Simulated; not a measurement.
bcc Rb, treated with PBE (PAW).

Run with plane-wave cutoff 520 eV, 16×16×16 k mesh, Fermi–Dirac smearing of 0.067 eV width, scalar-relativistic PAW data made under PBE.

Computed at the level's own relaxed cell.

Hill averages of the elastic tensor: K = 2.8 GPa, G = 0.9 GPa. Volume 91.115 Å³/atom, mean atomic mass 85.468 u.

**Question.** Work out the density, the sound velocities of a polycrystal and the elastic Debye temperature at this level.

**Answer.** ρ = 1.66054 × 85.468/91.115 = 1.558 g/cm³. v_l = √[(K + 4G/3)/ρ] = 1.602 km/s and v_t = √(G/ρ) = 0.760 km/s. The mean follows from 3/v_m³ = 1/v_l³ + 2/v_t³: v_m = 0.855 km/s. Θ_D = (ħ/k_B) v_m (6π²/V)^(1/3) = 76.38 K Å s/km × 0.855 × 0.8662 Å⁻¹ = 57 K, counting all atoms of the cell.
